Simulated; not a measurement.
Input file:

```yaml
crystal:
  periodic: [false, false, false]
  atoms:
    - {symbol: N, position_ang: [0.000346, -0.000071, -0.066679]}
    - {symbol: H, position_ang: [0.938533, 0.012953, 0.313733]}
    - {symbol: H, position_ang: [-0.482601, 0.808210, 0.305505]}
    - {symbol: H, position_ang: [-0.460745, -0.820176, 0.307354]}
basis:
  gaussian: {orbitals: 6-31G, fitting: {mean_field: def2-universal-jkfit}}
magnetization: {spin_polarized: false}
correlation: {method: ccsdt_q, electrons: outside_noble_gas, diis_vectors: 1}
scf: {lower_state_search: off}
```

```sh
$ dft run in.yaml --threads 1 --pin off --events-out ev --progress --plain --max-ram 2393MiB
```

Question: Roughly how long does this take on 1 thread of Intel Xeon, shared host, and how much host memory?

Answer: 0.33 s wall and 0.09 GiB.

```
these checks for a lower state are left out or cut short: stability, starts, cluster_reference, orbital_swaps, neighbouring_geometries, increment
131 factors; integrals over basis functions are off by at most 2.5e-2 eV
mean field evaluation 1: about -1526.8339 eV, gradient 2.6e1 eV
mean field evaluation 2: about -1527.9271 eV, gradient 1.2e1 eV
mean field evaluation 4: about -1528.2284 eV, gradient 1.8e-1 eV
mean field -1528.22874747 eV, -56.1613705988 hartree, gradient 1.6e-6 eV, S^2 0.000000; 0 other end points of the search recorded, 0 dependent functions left out
1 core orbitals not correlated: weight in the atoms' cores, before any rotation towards them, 1.000 or more for the frozen orbitals, at most 0.000 for the correlated occupied ones
reference -1528.22874747 eV, -56.1613705988 hartree; 4, 4 occupied and 10, 10 virtual orbitals, 131 factors
second order -3.14947422 eV of doubles, -0.00000000 eV of singles
cycle   1  -3.36293424 eV  change   -2.1e-1 eV  update   3.9e-2
cycle   2  -3.52089325 eV  change   -1.6e-1 eV  update   1.5e-2
cycle   3  -3.53554921 eV  change   -1.5e-2 eV  update   4.0e-3
cycle   4  -3.54131029 eV  change   -5.8e-3 eV  update   1.2e-3
cycle   5  -3.54101703 eV  change    2.9e-4 eV  update   4.7e-4
cycle   6  -3.54129771 eV  change   -2.8e-4 eV  update   1.9e-4
cycle   7  -3.54126357 eV  change    3.4e-5 eV  update   1.0e-4
cycle   8  -3.54130377 eV  change   -4.0e-5 eV  update   4.3e-5
cycle   9  -3.54129696 eV  change    6.8e-6 eV  update   2.3e-5
cycle  10  -3.54130302 eV  change   -6.1e-6 eV  update   1.1e-5
cycle  11  -3.54130154 eV  change    1.5e-6 eV  update   5.9e-6
cycle  12  -3.54130291 eV  change   -1.4e-6 eV  update   2.6e-6
cycle  13  -3.54130262 eV  change    2.9e-7 eV  update   1.4e-6
cycle  14  -3.54130295 eV  change   -3.3e-7 eV  update   6.5e-7
perturbative correction -0.00808308 eV, -0.0002970478 hartree
Total energy: -1531.77813350 eV, -56.2918081297 hartree
Checks for a lower state left out: stability, starts, cluster_reference, orbital_swaps, neighbouring_geometries, increment
```
